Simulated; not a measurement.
Abridged output of a molecular run:

```
Functional definition: HF
1058 factors; integrals over basis functions are off by at most 9.3e-4 eV
mean field evaluation 1: about -14404.8566 eV, gradient 3.0e1 eV
mean field evaluation 2: about -14405.1004 eV, gradient 3.1e1 eV
mean field evaluation 4: about -14407.5991 eV, gradient 4.1e0 eV
mean field evaluation 8: about -14407.6756 eV, gradient 5.3e-1 eV
mean field evaluation 16: about -14407.6778 eV, gradient 2.3e-6 eV
mean field -14407.67777654 eV, -529.4723924132 hartree, gradient 2.3e-6 eV, S^2 0.000000; 2 other end points of the search recorded, 0 dependent functions left out; unrestricted orbitals would lower it
8 core orbitals not correlated: weight in the atoms' cores, before any rotation towards them, 1.000 or more for the frozen orbitals, at most 0.000 for the correlated occupied ones
reference -14407.67777654 eV, -529.4723924132 hartree; 11, 11 occupied and 158, 158 virtual orbitals, 1058 factors
second order -18.70635010 eV of doubles, -0.00000000 eV of singles
cycle   1  -18.79409940 eV  change   -8.8e-2 eV  update   1.1e-1
cycle   2  -19.34490336 eV  change   -5.5e-1 eV  update   3.7e-2
cycle   3  -19.48755368 eV  change   -1.4e-1 eV  update   2.0e-2
cycle   4  -19.47701810 eV  change    1.1e-2 eV  update   5.8e-3
cycle   5  -19.47848823 eV  change   -1.5e-3 eV  update   3.1e-3
cycle   6  -19.47926361 eV  change   -7.8e-4 eV  update   9.9e-4
cycle   7  -19.47892682 eV  change    3.4e-4 eV  update   4.5e-4
cycle   8  -19.47890881 eV  change    1.8e-5 eV  update   1.5e-4
cycle   9  -19.47893779 eV  change   -2.9e-5 eV  update   4.7e-5
cycle  10  -19.47891761 eV  change    2.0e-5 eV  update   1.7e-5
perturbative correction -1.03091811 eV, -0.0378855418 hartree
Total energy: -14428.18761227 eV, -530.2261149741 hartree
```

Its atoms:

Z-matrix (Å, degrees):
```
C
C 1 1.483
N 1 1.264 2 125.8
H 1 1.092 2 115.7 3 180.0
S 2 1.609 1 124.9 3 -0.0
H 2 1.092 1 115.0 3 180.0
H 3 1.028 1 109.1 2 0.0
```

Question: Which basis set was used?
A. def2-TZVPPD
B. def2-QZVPP
C. def2-TZVPP
D. def2-SVPD

Answer: C. It gives 177 functions.

Question: Write the keys of the input that set method, charge and spin (a neutral closed shell needs none for the last two).

Answer: 
```yaml
correlation: {method: ccsd_t}
```

Wall-clock times of runs on this molecule (7 atoms): CCSD(T)/def2-SVP single point, 2.2 s; CCSD(T)/def2-TZVPP single point, 39 s. They ran on 2 threads of Arm Neoverse V1. The hosts were shared, and the program was a development build.
